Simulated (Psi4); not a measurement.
# UM06-2X/cc-pVTZ run of PO (Phosphorus monoxide)

What is the vertical ionisation energy of PO (Phosphorus monoxide) at UM06-2X/cc-pVTZ? 

Program for the calculation: Psi4 1.11.

1 further run of the same task is left out (it didn't finish).

**1. The structure to begin with**

PO has 2 atoms, charge 0, and is taken as a doublet. As SMILES, `O=[P]`. The coordinates come from a PBE0-D4/def2-TZVP relaxation.

Bond lengths: O1–P2 1.474 Å.

**2. Energy and gradient at UM06-2X/cc-pVTZ**

Contents of calc.py:

```python
import psi4

psi4.set_memory(2200000000)
psi4.set_num_threads(1)
psi4.set_output_file('psi4.out', False)

mol = psi4.geometry("""
0 2
O      0.00000000     0.00000000    -0.01785791
P      0.00000000     0.00000000     2.76757950
units au
symmetry c1
""")

options = {'reference': 'uks', 'puream': True, 'e_convergence': 1e-09, 'd_convergence': 1e-08, 'scf_type': 'pk', 'dft_radial_points': 99, 'dft_spherical_points': 590, 'maxiter': 100}
psi4.set_options(options)

result, w = psi4.gradient("m06-2x/cc-pVTZ", molecule=mol, return_wfn=True)
psi4.oeprop(w, "QUADRUPOLE", "DIPOLE", "LOWDIN_CHARGES", title="M06-2X")
print('gradient / Eh bohr^-1')
print(result.np.round(6))
print(f'energy = {w.energy():.10f} Eh')
```

Started as:

```console
$ python calc.py
```

psi4.out:

```text
[...]
  Running in c1 symmetry.
[...]
  Nuclear repulsion =   43.081204973117664
[...]
  Multiplicity = 2
[...]
  Nalpha       = 12
  Nbeta        = 11
[...]
    Number of basis functions: 64
[...]
   @UKS iter   1:  -416.39576150338013   -3.82028e-01   9.35315e-03 DIIS/ADIIS
[...]
   @UKS iter  13:  -416.53429080128694   -2.31921e-11   4.55481e-09 DIIS
[...]
   @S^2 Observed:                7.535440511E-01
[...]
    Orbital Energies [Eh]
    ---------------------
    Alpha Occupied:
       1A    -78.124402     2A    -19.659276     3A     -6.919158
       4A     -5.036467     5A     -5.034470     6A     -5.030677
       7A     -1.148617     8A     -0.639676     9A     -0.492165
      10A     -0.461101    11A     -0.461003    12A     -0.245426
    Alpha Virtual:
      13A     -0.082893    14A      0.069674    15A      0.258599
      16A      0.296184    17A      0.296257    18A      0.296986
      19A      0.297257    20A      0.340355    21A      0.410418
      22A      0.417314    23A      0.568713    24A      0.712367
      25A      0.715449    26A      0.774292    27A      1.211293
[...]
  @UKS Final Energy:  -416.53429080128694
   => Energetics <=
    Nuclear Repulsion Energy =             43.0812049731176643
    One-Electron Energy =                -660.8216816612452931
    Two-Electron Energy =                 216.3086072096724024
    DFT Exchange-Correlation Energy =     -15.1024213228317166
    Empirical Dispersion Energy =           0.0000000000000000
    VV10 Nonlocal Energy =                  0.0000000000000000
    Total Energy =                       -416.5342908012869430
[...]
  -Total Gradient:
     Atom            X                  Y                   Z
    ------   -----------------  -----------------  -----------------
       1        0.000000000000    -0.000000000000     0.002806947982
       2       -0.000000000000     0.000000000000    -0.002741216092
[...]
 Multipole Moments:
 ------------------------------------------------------------------------------------
     Multipole            Electronic (a.u.)      Nuclear  (a.u.)        Total (a.u.)
 ------------------------------------------------------------------------------------
 L = 1.  Multiply by 2.5417464519 to convert [e a0] to [Debye]
 Dipole X            :         -0.0000000            0.0000000           -0.0000000
 Dipole Y            :         -0.0000000            0.0000000           -0.0000000
 Dipole Z            :          1.3360573           -0.4665088            0.8695486
 Magnitude           :                                                    0.8695486
 L = 2.  Multiply by 1.3450342976 to convert [e a0^2] to [Debye ang]
 Quadrupole XX       :        -13.8629442            0.0000000          -13.8629442
 Quadrupole XY       :         -0.0066405            0.0000000           -0.0066405
[...]
```

Standard output:

```text
gradient / Eh bohr^-1
[[ 0.       -0.        0.002807]
 [-0.        0.       -0.002741]]
energy = -416.5342908013 Eh
```

Wall time 12 s (1 thread of Intel Xeon 6975P-C (Granite Rapids), shared host); peak memory 0.92 GiB.

**3. The singlet cation: the energy at M06-2X/cc-pVTZ**

Contents of op.xyz:

```xyz
2
OP
O      0.000000     0.000000    -0.009450
P      0.000000     0.000000     1.464540
```

Contents of calc.py:

```python
import psi4

psi4.set_memory('2200 MB')
psi4.set_num_threads(1)
psi4.core.set_output_file('run.log', False)

with open('op.xyz') as f:
    atoms = ''.join(f.readlines()[2:])
molecule = psi4.geometry('1 1\n' + atoms + 'symmetry c1\nno_reorient\nno_com')

psi4.set_options({
    'puream': True,
    'e_convergence': 1e-09,
    'd_convergence': 1e-08,
    'scf_type': 'pk',
    'dft_radial_points': 99,
    'dft_spherical_points': 590,
})

e, wfn = psi4.energy('m06-2x/cc-pVTZ', molecule=molecule, return_wfn=True)
psi4.oeprop(wfn, 'DIPOLE', 'LOWDIN_CHARGES', 'MULLIKEN_CHARGES', title='M06-2X')
print(f'm06-2x/cc-pVTZ energy: {e:.10f} Eh')
for k, v in sorted(psi4.core.scalar_variables().items()):
    print(f'{k:45s} {v:18.10f}')
```

Started as:

```console
$ python calc.py
```

run.log:

```text
[...]
  Running in c1 symmetry.
[...]
  Nuclear repulsion =   43.081204947387704
[...]
  Multiplicity = 1
[...]
  Nalpha       = 11
  Nbeta        = 11
[...]
    Number of basis functions: 64
[...]
   @RKS iter   1:  -416.07389677280389   -6.01635e-02   8.90233e-03 DIIS/ADIIS
[...]
   @RKS iter  10:  -416.22140901660623   -3.46745e-12   3.79982e-09 DIIS
[...]
    Orbital Energies [Eh]
    ---------------------
    Doubly Occupied:
       1A    -78.512097     2A    -20.009408     3A     -7.300580
       4A     -5.413640     5A     -5.413640     6A     -5.409587
       7A     -1.467531     8A     -0.950135     9A     -0.773692
      10A     -0.771896    11A     -0.771896
[...]
  @RKS Final Energy:  -416.22140901660623
   => Energetics <=
    Nuclear Repulsion Energy =             43.0812049473877039
    One-Electron Energy =                -652.8338948999836475
    Two-Electron Energy =                 208.4664727607602686
    DFT Exchange-Correlation Energy =     -14.9351918247706053
    Empirical Dispersion Energy =           0.0000000000000000
    VV10 Nonlocal Energy =                  0.0000000000000000
    Total Energy =                       -416.2214090166062306
[...]
 Multipole Moments:
 ------------------------------------------------------------------------------------
     Multipole            Electronic (a.u.)      Nuclear  (a.u.)        Total (a.u.)
 ------------------------------------------------------------------------------------
 L = 1.  Multiply by 2.5417464519 to convert [e a0] to [Debye]
 Dipole X            :          0.0000000            0.0000000            0.0000000
 Dipole Y            :          0.0000000            0.0000000            0.0000000
 Dipole Z            :        -38.0915512           41.3708292            3.2792780
 Magnitude           :                                                    3.2792780
[...]
  Mulliken Charges: (a.u.)
   Center  Symbol    Alpha    Beta     Spin     Total
       1     O     4.04688  4.04688  0.00000 -0.09376
       2     P     6.95312  6.95312  0.00000  1.09376
   Total alpha = 11.00000, Total beta = 11.00000, Total charge =  1.00000
  Lowdin Charges: (a.u.)
   Center  Symbol    Alpha    Beta     Spin     Total
       1     O     3.93873  3.93873  0.00000  0.12254
       2     P     7.06127  7.06127  0.00000  0.87746
  Total alpha = 11.00000, Total beta = 11.00000, Total charge =  1.00000
```

On the terminal:

```text
m06-2x/cc-pVTZ energy: -416.2214090166 Eh
CURRENT ENERGY                                   -416.2214090166
CURRENT REFERENCE ENERGY                         -416.2214090166
DD SOLVATION ENERGY                                 0.0000000000
DFT FUNCTIONAL TOTAL ENERGY                      -416.2214090166
DFT TOTAL ENERGY                                 -416.2214090166
DFT VV10 ENERGY                                     0.0000000000
DFT XC ENERGY                                     -14.9351918248
GRID ELECTRONS ALPHA                               10.9999999969
GRID ELECTRONS BETA                                10.9999999969
GRID ELECTRONS TOTAL                               21.9999999937
NUCLEAR REPULSION ENERGY                           43.0812049474
ONE-ELECTRON ENERGY                              -652.8338949000
PCM POLARIZATION ENERGY                             0.0000000000
PE ENERGY                                           0.0000000000
SCF ITERATION ENERGY                             -416.2214090166
SCF ITERATIONS                                     10.0000000000
SCF TOTAL ENERGY                                 -416.2214090166
TWO-ELECTRON ENERGY                               208.4664727608
XC GRID RADIAL POINTS                              99.0000000000
XC GRID SPHERICAL POINTS                          590.0000000000
XC GRID TOTAL POINTS                           110103.0000000000
```

Wall time 6.3 s (1 thread of Intel Xeon 6975P-C (Granite Rapids), shared host); peak memory 0.92 GiB.

**4. What came out**

Level: UM06-2X/cc-pVTZ.

| quantity | value |
| --- | --- |
| doublet PO: total energy | -416.53429 Eh |
| doublet PO: dipole moment | 2.21 D |
| doublet PO: HOMO energy (highest over α and β) | -6.68 eV |
| doublet PO: LUMO energy (lowest over α and β) | -2.26 eV |
| doublet PO: ⟨S²⟩ | 0.754 |
| doublet PO: largest force on an atom | 0.144 eV/Å |
| singlet cation: total energy | -416.22141 Eh |
| singlet cation: HOMO energy | -21.00 eV |
| singlet cation: LUMO energy | -10.41 eV |
| singlet cation: HOMO–LUMO gap | 10.60 eV |
| vertical ionisation energy (to the singlet cation) | 8.514 eV |

**Reading.** Removing an electron at fixed nuclei costs 8.51 eV (196 kcal/mol). 
